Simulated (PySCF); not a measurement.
A GIAO shielding run with PySCF (density fitting, non-relativistic, gas phase) on SMILES CCCCN, C$_{4}$H$_{11}$N:

```
{"job": {"kind": "nmr", "xc": "PBE0", "basis": "pcSseg-1"}, "charge": 0, "multiplicity": 1}
C      2.223504     0.125274    -0.018889
C      0.785880     0.132063     0.486142
C     -0.174063    -0.482250    -0.530944
C     -1.623444    -0.548024    -0.023500
N     -2.273937     0.730919     0.192998
H      2.306616     0.694412    -0.942727
H      2.554084    -0.892595    -0.215068
H      2.890056     0.567682     0.717878
H      0.490591     1.163004     0.698376
H      0.725473    -0.430655     1.421044
H      0.155943    -1.496045    -0.767259
H     -0.144300     0.100462    -1.456374
H     -2.229573    -1.098279    -0.749560
H     -1.652979    -1.095407     0.922779
H     -1.789790     1.256275     0.912759
H     -2.251659     1.282110    -0.659066
```

Hardware: 1 thread of an Arm Neoverse V1, shared host. The job also computes population analyses, field gradients.

**Question.** How large is the calculation?

**Answer.** 42 electrons, 140 basis functions and 718 auxiliary functions.

**Question.** How long does it take?

**Answer.** 12 s of wall time, with 12 SCF cycles and 4 response iterations. Times on a shared host scatter by some tens of per cent.
